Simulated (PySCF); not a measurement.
A species of formula C3H5NO has this rotational fingerprint, computed with PBE0/pcSseg-1 in PySCF (dipole) on a GFN2-xTB geometry, gas phase:

```
Rotational constants : A = 8556, B = 4138, C = 3055 MHz
Dipole components    : |μa| = 3.01 D, |μb| = 1.28 D, |μc| = 0.30 D
Inertial defect      : -15.77 u·Å²
κ                    : -0.61
```

Question: Which candidate fits, each taken in the one conformer that was computed?
A. `[CH3:1][C@H:2]([OH:3])[C:4]#[N:5]` with C1–C2–O3–H -61°
B. `[CH3:1][O:2][CH2:3][C:4]#[N:5]` with C1–O2–C3–C4 -66° (methoxyacetonitrile)
C. `C1=NCCO1` (2-oxazoline)
D. `[CH3:1]/[CH:2]=[N:3]\[CH:4]=[O:5]` with C2–N3–C4–O5 -85°
E. `[CH3:1][CH2:2][N:3]=[C:4]=[O:5]` with C1–C2–N3–C4 -27° (ethylisocyanate)

Answer: A. It is C[C@H](O)C#N, an asymmetric top, point group C1. The candidates at the same level (rigid rotor, commonest isotopes):

```json
{"SMILES": "C1=NCCO1", "A (MHz)": "8648", "B (MHz)": "8269", "C (MHz)": "4465", "μa (D)": "1.02", "μb (D)": "1.43", "μc (D)": "0.00", "Δ (u·Å²)": "-6.37", "point group": "Cs", "rotor": "asymmetric top"}
{"SMILES": "CCN=C=O", "A (MHz)": "16518", "B (MHz)": "2846", "C (MHz)": "2510", "μa (D)": "3.28", "μb (D)": "0.03", "μc (D)": "0.28", "Δ (u·Å²)": "-6.81", "point group": "near Cs", "rotor": "near-prolate asymmetric top"}
{"SMILES": "COCC#N", "A (MHz)": "12129", "B (MHz)": "3439", "C (MHz)": "2895", "μa (D)": "2.50", "μb (D)": "1.12", "μc (D)": "1.49", "Δ (u·Å²)": "-14.09", "point group": "C1", "rotor": "asymmetric top"}
{"SMILES": "C/C=N\\C=O", "A (MHz)": "13519", "B (MHz)": "3233", "C (MHz)": "2833", "μa (D)": "4.19", "μb (D)": "0.32", "μc (D)": "1.33", "Δ (u·Å²)": "-15.28", "point group": "C1", "rotor": "near-prolate asymmetric top"}
{"SMILES": "C[C@H](O)C#N", "A (MHz)": "8556", "B (MHz)": "4138", "C (MHz)": "3055", "μa (D)": "3.01", "μb (D)": "1.28", "μc (D)": "0.30", "Δ (u·Å²)": "-15.77", "point group": "C1", "rotor": "asymmetric top"}
```

`CCN=C=O` has A 93 % too high; `C1=NCCO1` has B 100 % too high; `COCC#N` has A 42 % too high; `C/C=N\C=O` has A 58 % too high. No structure here is proved a minimum.

Timing: 5 timed runs behind this (PBE0/pcSseg-1 NMR shielding; inputs of 10 atoms) took 5.9 to 45 s of wall time each (median 9.9 s), on one thread of Intel Xeon at 2.5 GHz (where recorded). Some hosts were shared with other jobs.
